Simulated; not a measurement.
We look at the cohesive energy of Ta (bcc, Im-3m) (energy to part it into free atoms). Reaction: Ta (bcc) → Ta (atom). The value is per atom of the solid.

Ta (bcc, Im-3m), 1 atom in the cell, k-point mesh 26×26×26 on the run's own vectors.
```
CELL_PARAMETERS angstrom
     -1.66022     1.66022     1.66022
      1.66022    -1.66022     1.66022
      1.66022     1.66022    -1.66022
ATOMIC_POSITIONS crystal
  Ta 0.00000 0.00000 0.00000
```

An isolated Ta atom (quartet) in a box of 11 × 11 × 12 Å.

Plane-wave PAW calculations with the program, its default PAW set, cutoff 420 eV, 500 eV for r2SCAN. The structures are at rest with PBE; other levels are single points on them. Neutral cells; Fermi-Dirac smearing of at most 0.10 eV in the solids, energies taken to zero width. The lattices are those relaxed with PBE, so at other levels the solids can be strained, which adds to the spread. A dispersion term (D3(BJ), or D4 for r2SCAN) was computed beside these levels and is taken off wherever the name lacks it. Static lattices, no vibrational contributions. The runs are scalar-relativistic, without spin-orbit coupling.

Problem. What is the computed value (PBE)?

Solution. 8.13 eV/atom, for Ta (bcc) → Ta (atom).

Problem. What do the other levels give, and how wide is the spread?

Solution. 
| Functional | value (eV/atom) | less PBE |
|---|---|---|
| r2SCAN | 7.95 | -0.18 |

The levels span 0.18 eV/atom, from r2SCAN (7.95) to PBE (8.13).
